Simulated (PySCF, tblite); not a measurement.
# C4H8O: tautomers, NMR shifts

What do calculations give for the tautomers, NMR shifts of C4H8O (`CC(C)C=O`)?

Programs: tblite 0.8.0 and PySCF 2.14.0, with routines of our own; each step states its level. All values are computed. Atoms count from 0.

## 1. The system as given

13 atoms, charge 0, multiplicity 1; geometry from: start built from the parent or by distance geometry.

## 2. Relaxing the molecule with GFN2-xTB

Job settings and geometry (Å):

```
{"job": {"kind": "relax", "xc": "GFN2-xTB", "basis": "xTB"}, "charge": 0, "multiplicity": 1}
C     -0.253800     1.365000    -0.003300
C      0.104400    -0.034300    -0.434300
C     -0.886700    -1.070200     0.081800
C      1.469300    -0.363700     0.143300
O      2.443800    -0.658000    -0.516700
H     -0.347300     1.464500     1.082800
H     -1.237900     1.658100    -0.435800
H      0.488200     2.102700    -0.339900
H      0.193600    -0.102300    -1.505200
H     -0.619200    -2.079300    -0.208300
H     -1.900000    -0.864600    -0.352500
H     -1.000100    -1.055700     1.170700
H      1.537100    -0.361200     1.281900
```

The run is started by

```bash
> OMP_NUM_THREADS=1 python redox_run.py task.json out
```

One launch serves the whole session: the jobs run in the order shown.

Log:

```text
step      E/eV     max force
  0    -453.97343    1.371
  1    -454.03834    1.532
  2    -454.04922    0.756
  3    -454.05642    0.154
  4    -454.05792    0.106
  5    -454.05984    0.140
  6    -454.06044    0.077
  7    -454.06104    0.080
  8    -454.06155    0.082
  9    -454.06198    0.088
 10    -454.06227    0.056
 11    -454.06254    0.052
 12    -454.06279    0.055
 13    -454.06298    0.049
 14    -454.06312    0.029
 15    -454.06325    0.037
 16    -454.06338    0.044
 17    -454.06348    0.036
 18    -454.06354    0.019
 19    -454.06357    0.018
 20    -454.06360    0.020
 21    -454.06361    0.011
 22    -454.06363    0.011
 23    -454.06364    0.012
 24    -454.06366    0.020
 25    -454.06368    0.021
 26    -454.06370    0.013
 27    -454.06373    0.013
 28    -454.06375    0.018
 29    -454.06379    0.026
 30    -454.06384    0.025
 31    -454.06390    0.023
 32    -454.06395    0.019
 33    -454.06399    0.013
 34    -454.06401    0.010
 35    -454.06401    0.005
```

Step by step: (not every step is listed)

```csv
step,energy from step 0 (eV),largest force (eV/Å)
0,0.0000,1.3710
1,-0.0649,1.5319
2,-0.0758,0.7558
3,-0.0830,0.1542
4,-0.0845,0.1064
5,-0.0864,0.1404
6,-0.0870,0.0765
7,-0.0876,0.0803
8,-0.0881,0.0819
10,-0.0888,0.0559
12,-0.0894,0.0549
14,-0.0897,0.0289
16,-0.0899,0.0437
18,-0.0901,0.0192
20,-0.0902,0.0196
22,-0.0902,0.0112
24,-0.0902,0.0200
26,-0.0903,0.0132
28,-0.0903,0.0185
30,-0.0904,0.0252
31,-0.0905,0.0233
32,-0.0905,0.0188
33,-0.0906,0.0129
34,-0.0906,0.0105
35,-0.0906,0.0050
```

Distances of close pairs at the start and the end, largest changes first:

```csv
bond,before (Å),after (Å),change (Å)
C2–H10,1.121,1.087,-0.034
C3–H12,1.141,1.110,-0.031
C0–H6,1.114,1.087,-0.027
C0–C1,1.507,1.530,+0.022
C1–H8,1.077,1.094,+0.017
C3–O4,1.213,1.198,-0.015
C1–C3,1.518,1.505,-0.013
C0–H7,1.099,1.087,-0.012
```

The next job starts from the end point, and lists it.

## 3. Infrared spectrum with GFN2-xTB

Job settings and geometry (Å):

```
{"job": {"kind": "ir", "xc": "GFN2-xTB", "basis": "xTB"}, "charge": 0, "multiplicity": 1}
C     -0.265634     1.371297    -0.003330
C      0.122300    -0.045502    -0.430019
C     -0.900869    -1.064107     0.075275
C      1.469784    -0.379298     0.151731
O      2.453515    -0.656760    -0.472829
H     -0.312955     1.442478     1.081478
H     -1.241463     1.626696    -0.409293
H      0.460388     2.094236    -0.367699
H      0.188819    -0.097733    -1.520808
H     -0.626696    -2.069614    -0.234972
H     -1.884117    -0.833373    -0.327363
H     -0.958040    -1.039567     1.161636
H      1.486192    -0.347779     1.260736
```

Log:

```text
mode    cm-1     km/mol
  1      52.8      5.38
  2     188.3      0.11
  3     214.9      0.48
  4     317.5      3.23
  5     323.5      0.39
  6     355.8      7.47
  7     548.1      7.43
  8     880.3     34.27
  9     900.9      0.47
 10     952.5      4.17
 11     958.5     26.05
 12     992.7      0.19
 13    1127.9      0.09
 14    1157.0     11.44
 15    1170.3      0.71
 16    1286.4      4.38
 17    1299.8      0.13
 18    1385.6     17.22
 19    1400.9      3.23
 20    1415.5      1.10
 21    1489.0      1.98
 22    1491.9      0.91
 23    1498.8      5.64
 24    1502.5      8.10
 25    1797.7    303.98
 26    2742.9    127.59
 27    2962.6     24.80
 28    3029.3      0.05
 29    3034.1     71.96
 30    3035.9      4.87
 31    3040.9     49.12
 32    3043.6      7.55
 33    3044.6     34.93
ZPE 290.950  H(298)-E 310.442  G(298)-E 213.649 kJ/mol  S 324.64 J/(mol K)
```

The strongest bands and the atoms that carry them (share of the mass-weighted mode):

```csv
cm⁻¹,km/mol,atoms
880,34.3,"C3 21 %, H10 11 %, C1 11 %, H6 11 %"
958,26.1,"C1 17 %, H9 16 %, C2 15 %, C0 15 %"
1798,304.0,"C3 60 %, O4 39 %"
2743,127.6,H12 94 %
2963,24.8,H8 92 %
3034,72.0,"H11 43 %, H5 40 %"
3041,49.1,"H10 32 %, H6 25 %, H9 17 %, H7 13 %"
3045,34.9,"H9 47 %, H7 22 %, H10 16 %"
```

## 4. Optimising the geometry at PBE0-D3(BJ)/def2-SVP

Settings changed since step 3:

```diff
@@ -1,2 +1,2 @@
-{"job": {"kind": "ir", "xc": "GFN2-xTB", "basis": "xTB"}, "charge": 0, "multiplicity": 1}
+{"job": {"xc": "PBE0", "basis": "def2-SVP", "d3": "d3bj", "grid": 1, "kind": "geom"}, "charge": 0, "multiplicity": 1}
 C     -0.265634     1.371297    -0.003330
```

Log:

```text
step   0  E = -232.01884859  max force = 0.010160
step   1  E = -232.02004651  max force = 0.002503
step   2  E = -232.02006594  max force = 0.000264
step   3  E = -232.02006483  max force = 0.000509
step   4  E = -232.02006589  max force = 0.000357
optimisation converged
```

Wall time 30 s (1 thread of Arm Neoverse N1, shared host); peak memory 0.46 GiB.

Step by step:

```csv
step,energy from step 0 (eV),largest force component (eV/Å)
0,0.0000,0.5224
1,-0.0326,0.1287
2,-0.0331,0.0136
3,-0.0331,0.0262
4,-0.0331,0.0184
```

Distances of close pairs at the start and the end, largest changes first:

```csv
bond,before (Å),after (Å),change (Å)
C3–H12,1.110,1.126,+0.016
C2–H11,1.088,1.102,+0.014
C0–H5,1.088,1.102,+0.014
C0–H6,1.087,1.100,+0.013
C2–H10,1.087,1.100,+0.013
C2–H9,1.087,1.100,+0.013
C0–H7,1.087,1.100,+0.013
C1–H8,1.094,1.102,+0.008
```

The next job starts from the end point, and lists it.

```csv
at the end point,value
"rotational constants (GHz, main isotopes)","7.707, 3.744, 2.825"
dipole moment (D),2.73
```

## 5. Harmonic vibrations (C4H8O): PBE0-D3(BJ)/def2-SVP

Job settings and geometry (Å):

```
{"job": {"xc": "PBE0", "basis": "def2-SVP", "d3": "d3bj", "grid": 2, "kind": "hessian"}, "charge": 0, "multiplicity": 1}
C     -0.332435     1.360540    -0.031404
C      0.130518    -0.045091    -0.411539
C     -0.850619    -1.114310     0.064166
C      1.489062    -0.301173     0.194021
O      2.500755    -0.494511    -0.422319
H     -0.399764     1.475491     1.062932
H     -1.330742     1.562799    -0.447653
H      0.356529     2.129309    -0.411868
H      0.262379    -0.112427    -1.503278
H     -0.538943    -2.120897    -0.252455
H     -1.854609    -0.925689    -0.344526
H     -0.935255    -1.114701     1.163377
H      1.493908    -0.295115     1.320028
```

Log:

```text
coarse grid: 10392 points
cycle   1  E = -231.8593626618  dE =  4.260e-01  |g| = 7.507e-01  |ddm| = 3.454e+00
cycle   2  E = -231.5017804141  dE =  3.576e-01  |g| = 1.539e+00  |ddm| = 2.776e+00
cycle   3  E = -231.9751179630  dE = -4.733e-01  |g| = 1.372e-01  |ddm| = 2.110e+00
cycle   4  E = -231.9793515505  dE = -4.234e-03  |g| = 5.673e-02  |ddm| = 1.844e-01
cycle   5  E = -231.9801220823  dE = -7.705e-04  |g| = 9.161e-03  |ddm| = 6.025e-02
cycle   6  E = -231.9801395378  dE = -1.746e-05  |g| = 3.143e-03  |ddm| = 9.661e-03
cycle   7  E = -231.9801416641  dE = -2.126e-06  |g| = 6.567e-04  |ddm| = 4.546e-03
final grid: 99016 points
cycle   8  E = -232.0200480748  dE = -7.924e-06  |g| = 1.147e-02  |ddm| = 2.490e-02
cycle   9  E = -232.0199786968  dE =  6.938e-05  |g| = 2.182e-02  |ddm| = 2.939e-02
cycle  10  E = -232.0200757955  dE = -9.710e-05  |g| = 2.054e-03  |ddm| = 2.062e-02
cycle  11  E = -232.0200767560  dE = -9.606e-07  |g| = 1.379e-04  |ddm| = 1.958e-03
cycle  12  E = -232.0200767604  dE = -4.314e-09  |g| = 5.312e-05  |ddm| = 2.576e-04
cycle  13  E = -232.0200767610  dE = -6.584e-10  |g| = 1.054e-05  |ddm| = 6.078e-05
cycle  14  E = -232.0200767610  dE = -2.603e-11  |g| = 2.604e-06  |ddm| = 1.512e-05
converged SCF energy = -232.0200767610

mode    cm-1
  1      55.4
  2     212.2
  3     231.9
  4     325.3
  5     331.7
  6     351.9
  7     555.0
  8     854.4
  9     926.0
 10     941.0
 11     951.4
 12    1004.4
 13    1154.8
 14    1176.6
 15    1181.6
 16    1306.0
 17    1335.9
 18    1382.8
 19    1394.3
 20    1414.0
 21    1456.7
 22    1460.4
 23    1474.8
 24    1482.7
 25    1892.5
 26    2867.4
 27    3051.6
 28    3053.2
 29    3097.3
 30    3144.4
 31    3147.4
 32    3159.2
 33    3159.5
ZPE 296.278  H(298)-E 315.534  G(298)-E 219.301 kJ/mol  S 322.77 J/(mol K)
```

It took 4.9 min on 1 thread of Arm Neoverse N1, shared host; peak memory 1.6 GiB.

Zero-point energy 296.28 kJ/mol (xTB gave 290.95).

## 6. Single point (C4H8O): wB97X-D3(BJ)/def2-TZVP

Geometry: PBE0-D3(BJ)/def2-SVP.

Settings changed since step 5:

```diff
@@ -1,2 +1,2 @@
-{"job": {"xc": "PBE0", "basis": "def2-SVP", "d3": "d3bj", "grid": 2, "kind": "hessian"}, "charge": 0, "multiplicity": 1}
+{"job": {"kind": "sp", "xc": "wB97X", "basis": "def2-TZVP", "d3": "d3bj", "grid": 2}, "charge": 0, "multiplicity": 1}
 C     -0.332435     1.360540    -0.031404
```

Log:

```text
coarse grid: 10392 points
cycle   1  E = -232.5298214490  dE =  6.505e-01  |g| = 7.871e-01  |ddm| = 2.452e+00
cycle   2  E = -232.4178236467  dE =  1.120e-01  |g| = 1.180e+00  |ddm| = 1.662e+00
cycle   3  E = -232.6581969337  dE = -2.404e-01  |g| = 4.465e-02  |ddm| = 1.078e+00
cycle   4  E = -232.6587414303  dE = -5.445e-04  |g| = 2.562e-02  |ddm| = 6.668e-02
cycle   5  E = -232.6589118326  dE = -1.704e-04  |g| = 6.744e-03  |ddm| = 2.882e-02
cycle   6  E = -232.6589294047  dE = -1.757e-05  |g| = 1.812e-03  |ddm| = 1.457e-02
cycle   7  E = -232.6589313064  dE = -1.902e-06  |g| = 5.669e-04  |ddm| = 7.571e-03
final grid: 99016 points
cycle   8  E = -232.6488003429  dE = -4.170e-05  |g| = 5.052e-03  |ddm| = 3.611e-02
cycle   9  E = -232.6487982968  dE =  2.046e-06  |g| = 6.288e-03  |ddm| = 6.851e-03
cycle  10  E = -232.6488049703  dE = -6.674e-06  |g| = 5.144e-04  |ddm| = 4.100e-03
cycle  11  E = -232.6488050170  dE = -4.668e-08  |g| = 2.032e-04  |ddm| = 5.759e-04
cycle  12  E = -232.6488050275  dE = -1.056e-08  |g| = 2.292e-05  |ddm| = 2.554e-04
cycle  13  E = -232.6488050278  dE = -2.356e-10  |g| = 8.305e-06  |ddm| = 6.779e-05
converged SCF energy = -232.6488050278
```

It took 18 s on 1 thread of Arm Neoverse N1, shared host; peak memory 0.69 GiB.

## 7. Single point (C₄H₈O): wB97X-D3(BJ)/def2-TZVP in diethylether

Geometry: PBE0-D3(BJ)/def2-SVP.

Settings changed since step 6:

```diff
@@ -1,2 +1,2 @@
-{"job": {"kind": "sp", "xc": "wB97X", "basis": "def2-TZVP", "d3": "d3bj", "grid": 2}, "charge": 0, "multiplicity": 1}
+{"job": {"kind": "sp", "xc": "wB97X", "basis": "def2-TZVP", "d3": "d3bj", "grid": 2, "solvent": "diethylether"}, "charge": 0, "multiplicity": 1}
 C     -0.332435     1.360540    -0.031404
```

Log:

```text
final grid: 99016 points
cycle   1  E = -232.6539542897  dE = -4.696e-04  |g| = 2.804e-02  |ddm| = 1.127e-01
cycle   2  E = -232.6539130619  dE =  4.123e-05  |g| = 3.466e-02  |ddm| = 4.215e-02
cycle   3  E = -232.6541131958  dE = -2.001e-04  |g| = 2.403e-03  |ddm| = 2.034e-02
cycle   4  E = -232.6541166418  dE = -3.446e-06  |g| = 5.513e-04  |ddm| = 8.862e-03
cycle   5  E = -232.6541167832  dE = -1.414e-07  |g| = 1.926e-04  |ddm| = 2.053e-03
cycle   6  E = -232.6541167968  dE = -1.357e-08  |g| = 5.703e-05  |ddm| = 6.261e-04
cycle   7  E = -232.6541167984  dE = -1.603e-09  |g| = 1.021e-05  |ddm| = 3.206e-04
converged SCF energy = -232.6541167984
```

It took 16 s on 1 thread of Arm Neoverse N1, shared host; peak memory 0.81 GiB.

## 8. Single point (C4H8O): wB97X-D3(BJ)/def2-TZVP in toluene

Geometry: PBE0-D3(BJ)/def2-SVP.

Settings changed since step 7:

```diff
@@ -1,2 +1,2 @@
-{"job": {"kind": "sp", "xc": "wB97X", "basis": "def2-TZVP", "d3": "d3bj", "grid": 2, "solvent": "diethylether"}, "charge": 0, "multiplicity": 1}
+{"job": {"kind": "sp", "xc": "wB97X", "basis": "def2-TZVP", "d3": "d3bj", "grid": 2, "solvent": "toluene"}, "charge": 0, "multiplicity": 1}
 C     -0.332435     1.360540    -0.031404
```

Log:

```text
final grid: 99016 points
cycle   1  E = -232.6523924998  dE = -2.286e-04  |g| = 2.042e-02  |ddm| = 8.081e-02
cycle   2  E = -232.6523619412  dE =  3.056e-05  |g| = 2.592e-02  |ddm| = 3.119e-02
cycle   3  E = -232.6524735860  dE = -1.116e-04  |g| = 1.497e-03  |ddm| = 1.526e-02
cycle   4  E = -232.6524748744  dE = -1.288e-06  |g| = 4.190e-04  |ddm| = 5.378e-03
cycle   5  E = -232.6524749504  dE = -7.602e-08  |g| = 1.449e-04  |ddm| = 1.504e-03
cycle   6  E = -232.6524749577  dE = -7.353e-09  |g| = 3.990e-05  |ddm| = 4.449e-04
converged SCF energy = -232.6524749577
```

Wall time 14 s (1 thread of Arm Neoverse N1, shared host); peak memory 0.81 GiB.

## 9. Optimising the geometry with GFN2-xTB

This step treats C4H8O, `CC(C)=CO`.

Job settings and geometry (Å):

```
{"job": {"kind": "relax", "xc": "GFN2-xTB", "basis": "xTB"}, "charge": 0, "multiplicity": 1}
C     -0.586300    -1.186600     0.721100
C     -0.126900     0.041900     0.049300
C     -1.119600     1.002800    -0.426900
C      1.154200     0.359600    -0.135800
O      2.207800    -0.463400     0.306100
H     -0.497300    -1.179100     1.817000
H      0.011600    -2.051700     0.382200
H     -1.640700    -1.433300     0.494700
H     -2.132100     0.799100    -0.073200
H     -0.756800     2.015500    -0.155900
H     -1.039000     0.960400    -1.543100
H      1.369000     1.272200    -0.616000
H      3.147200    -0.136500     0.266500
```

Log:

```text
step      E/eV     max force
  0    -453.46383    1.894
  1    -453.62737    0.937
  2    -453.68014    0.636
  3    -453.73386    0.627
  4    -453.76908    0.527
  5    -453.78164    0.405
  6    -453.79282    0.373
  7    -453.80109    0.251
  8    -453.80495    0.144
  9    -453.80685    0.102
 10    -453.80844    0.123
 11    -453.81007    0.126
 12    -453.81156    0.105
 13    -453.81303    0.103
 14    -453.81477    0.152
 15    -453.81696    0.162
 16    -453.81935    0.128
 17    -453.82124    0.087
 18    -453.82234    0.085
 19    -453.82311    0.077
 20    -453.82384    0.071
 21    -453.82461    0.070
 22    -453.82541    0.073
 23    -453.82609    0.063
 24    -453.82661    0.062
 25    -453.82712    0.063
 26    -453.82792    0.082
 27    -453.82940    0.119
 28    -453.83161    0.130
 29    -453.83328    0.097
 30    -453.83451    0.082
 31    -453.83572    0.074
 32    -453.83649    0.084
 33    -453.83810    0.122
 34    -453.83986    0.130
 35    -453.84185    0.124
 36    -453.84410    0.135
 37    -453.84645    0.174
 38    -453.85078    0.196
 39    -453.85832    0.241
 40    -453.86465    0.276
 41    -453.86247    0.468
 42    -453.87234    0.122
 43    -453.87429    0.112
 44    -453.87782    0.143
 45    -453.87917    0.150
 46    -453.88187    0.093
 47    -453.88302    0.096
 48    -453.88462    0.092
 49    -453.88613    0.113
 50    -453.88770    0.134
 51    -453.88895    0.153
 52    -453.89052    0.111
 53    -453.89227    0.124
 54    -453.89340    0.083
 55    -453.89402    0.067
 56    -453.89464    0.047
 57    -453.89503    0.049
 58    -453.89536    0.050
 59    -453.89566    0.055
 60    -453.89613    0.058
 61    -453.89689    0.064
 62    -453.89787    0.075
 63    -453.89865    0.077
 64    -453.89934    0.069
 65    -453.90003    0.065
 66    -453.90071    0.042
 67    -453.90109    0.055
 68    -453.90133    0.018
 69    -453.90141    0.026
 70    -453.90146    0.018
 71    -453.90149    0.016
 72    -453.90150    0.012
 73    -453.90151    0.012
 74    -453.90153    0.016
 75    -453.90156    0.016
 76    -453.90160    0.017
 77    -453.90164    0.015
 78    -453.90166    0.010
 79    -453.90168    0.008
```

Relaxation path: (not every step is listed)

```csv
step,energy from step 0 (eV),largest force (eV/Å)
0,0.0000,1.8938
1,-0.1635,0.9372
2,-0.2163,0.6365
3,-0.2700,0.6268
4,-0.3053,0.5266
5,-0.3178,0.4049
6,-0.3290,0.3734
7,-0.3373,0.2508
8,-0.3411,0.1439
14,-0.3509,0.1516
20,-0.3600,0.0706
26,-0.3641,0.0819
32,-0.3727,0.0843
38,-0.3870,0.1964
44,-0.4140,0.1429
50,-0.4239,0.1338
56,-0.4308,0.0465
62,-0.4340,0.0747
68,-0.4375,0.0185
74,-0.4377,0.0156
75,-0.4377,0.0162
76,-0.4378,0.0174
77,-0.4378,0.0153
78,-0.4378,0.0105
79,-0.4379,0.0078
```

Distances of close pairs at the start and the end, largest changes first:

```csv
bond,before (Å),after (Å),change (Å)
C1–C2,1.461,1.498,+0.037
O4–H12,0.995,0.960,-0.035
C3–O4,1.408,1.376,-0.032
C2–H10,1.120,1.090,-0.030
C3–H11,1.053,1.083,+0.030
C0–C1,1.474,1.498,+0.025
C2–H9,1.109,1.087,-0.022
C0–H6,1.105,1.085,-0.019
```

The next job starts from the end point, and lists it.

## 10. Infrared spectrum with GFN2-xTB

Job settings and geometry (Å):

```
{"job": {"kind": "ir", "xc": "GFN2-xTB", "basis": "xTB"}, "charge": 0, "multiplicity": 1}
C     -0.566108    -1.248405     0.583251
C     -0.075239     0.064625     0.053786
C     -1.124408     1.053647    -0.352293
C      1.218057     0.346762    -0.046919
O      2.203097    -0.540931     0.320853
H     -1.130206    -1.097074     1.503381
H      0.273187    -1.905454     0.787982
H     -1.227464    -1.725941    -0.139044
H     -1.749627     1.312956     0.502057
H     -0.679088     1.963579    -0.746394
H     -1.771474     0.622375    -1.115803
H      1.555070     1.303410    -0.427710
H      3.065427    -0.148576     0.162806
```

Log:

```text
mode    cm-1     km/mol
  1     102.7      2.46
  2     140.9      3.05
  3     214.0    147.49
  4     244.9      2.75
  5     289.8     10.91
  6     357.4      0.68
  7     423.8      3.16
  8     559.2     10.47
  9     811.2      4.36
 10     853.5      2.36
 11     978.2      4.97
 12     999.7      1.20
 13    1036.8      0.23
 14    1083.1      6.67
 15    1165.1    286.97
 16    1184.2    123.77
 17    1260.5      7.71
 18    1344.4     20.80
 19    1399.4      7.53
 20    1410.4      3.19
 21    1476.4      0.91
 22    1481.0      0.48
 23    1486.4      8.79
 24    1492.3      1.53
 25    1756.1     38.69
 26    2992.2      8.05
 27    2995.6     64.28
 28    3006.9      4.80
 29    3013.0     72.62
 30    3027.6     44.98
 31    3042.2     65.67
 32    3068.9     16.15
 33    3590.1     31.49
ZPE 288.824  H(298)-E 309.375  G(298)-E 210.684 kJ/mol  S 331.01 J/(mol K)
```

Which atoms move in the most intense modes:

```csv
cm⁻¹,km/mol,atoms
214,147.5,"H12 74 %, O4 14 %"
1165,287.0,"C3 39 %, O4 31 %"
1184,123.8,"H12 59 %, C1 13 %, H11 12 %"
1756,38.7,"C1 50 %, C3 43 %"
2996,64.3,"H5 48 %, H7 28 %"
3013,72.6,"H7 34 %, H10 24 %, H5 20 %, H8 18 %"
3028,45.0,H11 88 %
3042,65.7,H9 89 %
```

## 11. Optimising the geometry at PBE0-D3(BJ)/def2-SVP

This step treats C₄H₈O, `CC(C)=CO`.

Settings changed since step 10:

```diff
@@ -1,2 +1,2 @@
-{"job": {"kind": "ir", "xc": "GFN2-xTB", "basis": "xTB"}, "charge": 0, "multiplicity": 1}
+{"job": {"xc": "PBE0", "basis": "def2-SVP", "d3": "d3bj", "grid": 1, "kind": "geom"}, "charge": 0, "multiplicity": 1}
 C     -0.566108    -1.248405     0.583251
```

Log:

```text
step   0  E = -232.00697388  max force = 0.018472
step   1  E = -232.00838497  max force = 0.002224
step   2  E = -232.00839262  max force = 0.000998
step   3  E = -232.00840562  max force = 0.001330
step   4  E = -232.00840941  max force = 0.000073
optimisation converged
```

Wall time 29 s (1 thread of Arm Neoverse N1, shared host); peak memory 0.46 GiB.

The steps of the relaxation:

```csv
step,energy from step 0 (eV),largest force component (eV/Å)
0,0.0000,0.9499
1,-0.0384,0.1144
2,-0.0386,0.0513
3,-0.0390,0.0684
4,-0.0391,0.0038
```

Close pairs (by a distance rule), those that changed most:

```csv
bond,before (Å),after (Å),change (Å)
C3–O4,1.376,1.359,-0.017
C2–H10,1.090,1.104,+0.014
C2–H8,1.090,1.104,+0.014
C0–H5,1.090,1.104,+0.014
C0–H7,1.090,1.104,+0.014
C3–H11,1.083,1.097,+0.014
C2–H9,1.087,1.100,+0.013
C0–H6,1.085,1.098,+0.012
```

The next job starts from the end point, and lists it.

```csv
at the end point,value
"rotational constants (GHz, main isotopes)","8.401, 3.767, 2.688"
dipole moment (D),1.60
```

(Part 1 of 3 ends here.)
